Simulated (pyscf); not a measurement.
H₃C–N(CH₃)–Ti(NH₂)(NH₂)–NH₂ + NH₃ + NH₃ -> H₂N–Ti(NH₂)(NH₂)–NH₂ + H₃C–NH–CH₃ + NH₃, a multi-bond step (singlet surface; N–Ti, H–N, H–N broken, N–Ti, H–N, H–N formed). Structures and frequencies: ωB97X-D3(BJ)/def2-SVP in PySCF. Energies in eV from the separated reactants.

Small-basis levels: PySCF, no dispersion term, spherical d functions. AM1 to PM7: differences of heats of formation from MOPAC, which are fitted to 298 K values and so differ in kind from electronic energies by zero-point and thermal terms. GFN2-xTB: tblite. Cost: rough CPU time at the saddle relative to B3LYP/6-31G*+LANL2DZ, from one job on a shared machine.

```
level                   barrier  reaction energy        cost
----------------------  -------  ---------------  ----------
HF/3-21G                  -0.41            -0.16        0.10
HF/6-31G*+LANL2DZ          1.11            -0.09         0.1
PBE/6-31G*+LANL2DZ        -0.12            +0.07           2
B3LYP/LANL2DZ             -0.21            -0.14         0.8
B3LYP/6-31G*+LANL2DZ       0.31             0.00           1
GFN2-xTB                  -0.10            +0.32           –
PM7                        1.82            +0.14           –
ωB97M-D3(BJ)/def2-TZVP     0.32            +0.09           –
```

Against the last row the barrier runs from -0.72 (HF/3-21G) to +1.51 eV (PM7). At HF/3-21G, PBE/6-31G*+LANL2DZ, B3LYP/LANL2DZ, GFN2-xTB this geometry lies under the separated reactants. That alone does not mean that the step has no barrier, which would have to be counted from the reactant adduct at the same level. All entries are single points on another level's saddle. ωB97M-D3(BJ)/def2-TZVP has limits of its own. On the reactant side the descent ends in an adduct with a N–Ti contact, 0.92 eV under the separated species and 1.17 eV under the saddle at ωB97X-D3(BJ)/def2-TZVP. On the product side the descent ends in an adduct with a N–Ti contact (not fully relaxed), 1.01 eV under the separated species and 1.10 eV under the saddle at ωB97X-D3(BJ)/def2-TZVP. What is counted as formed (N–Ti) is already present as a longer contact in the reactant adduct; forming that adduct is a step of its own. What is counted as broken (N–Ti) persists as a longer contact in the product adduct; parting that adduct is a step of its own. H₃C–NH–CH₃ lies 0.34 eV over its isomer H₃C–CH₂–NH₂ (electronic energy, ωB97M-D3(BJ)/def2-TZVP). This is the saddle that the search found; another between the same sides may lie lower.
